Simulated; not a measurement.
Input for the program: R-wB97M-V/def2-TZVPPD on PH3 (SMILES P). Files ending in .json are basis or fitting sets from the Basis Set Exchange.

Input:
```yaml
crystal:
  periodic: [false, false, false]
  atoms:
    - {symbol: P, position_ang: [0.16831307, 0.11784078, 4.09950644]}
    - {symbol: H, position_ang: [0.87470179, 0.98219870, 3.22470179]}
    - {symbol: H, position_ang: [0.46239426, -1.03718388, 3.33069503]}
    - {symbol: H, position_ang: [-1.07282266, 0.33700842, 3.44925447]}
basis:
  gaussian:
    orbitals: def2-TZVPPD.json
hamiltonian:
  xc: {name: wB97M-V}
scf: {lower_state_search: off}
```

It printed:

```
WARN dft: RAYON_NUM_THREADS=1 ignored (pool sized by the plan → 1); use --threads N
Functional definition: wB97M-V
these checks for a lower state are left out or cut short: stability, starts, cluster_reference, orbital_swaps, neighbouring_geometries, increment
integrals: 0.03 GiB planned
502 factors; their error is unknown
integrals: 0.06 GiB planned
148 factors; integrals over basis functions are off by at most 2.2e-5 eV
mean field: 0.30 GiB planned
mean field evaluation 1: about -9336.4506 eV, gradient 7.1e0 eV
mean field evaluation 2: about -9336.6314 eV, gradient 3.4e0 eV
mean field evaluation 4: about -9336.6606 eV, gradient 1.7e-1 eV
mean field evaluation 8: about -9336.6620 eV, gradient 3.2e-2 eV
mean field evaluation 16: about -9336.6620 eV, gradient 2.4e-6 eV
mean field -9336.66196045 eV, -343.1159984298 hartree, gradient 2.4e-6 eV, S^2 0.000000; 0 other end points of the search recorded, 0 dependent functions left out
reference -9336.66199488 eV, -343.1159996952 hartree; 9, 9 occupied and 90, 90 virtual orbitals, 502 factors
Total energy: -9336.66199488 eV, -343.1159996952 hartree
Checks for a lower state left out: stability, starts, cluster_reference, orbital_swaps, neighbouring_geometries, increment
```

The run converged.

Cost: very roughly 1.9 core-seconds.
